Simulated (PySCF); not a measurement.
Constitutional and geometric isomers with formula C3H6O. Gas-phase values, no solvent. One relaxed conformer stands for each flexible species; it need not be the lowest. Strings in code marks are SMILES.

These are M06-2X/def2-TZVP // B3LYP-D3(BJ)/def2-TZVP in PySCF values and carry that method's errors. All candidates: neutral, multiplicity 1. Excitations are Tamm–Dancoff values on a coarser integration grid. The basis has no diffuse functions, so Rydberg states are missing or too high.

| Quantity | Value |
|---|---|
| HOMO–LUMO gap | 9.23 eV |
| HOMO | -7.73 eV |
| S1 excitation (TDA) | 6.20 eV |

Which member has these values?
(A) `C/C=C\O` (C–C–O–H torsion 0°)
(B) `OC1CC1` (H–O–C–C torsion 37°)
(C) `C[C@@H]1CO1`
(D) `CC(C)=O`

A, `C/C=C\O` (C–C–O–H torsion 0°). The others give `OC1CC1` (H–O–C–C torsion 37°): 10.31 eV, -8.55 eV, 6.90 eV; `CC(C)=O`: 9.60 eV, -8.86 eV, 4.32 eV; `C[C@@H]1CO1`: 11.70 eV, -9.50 eV, 8.36 eV
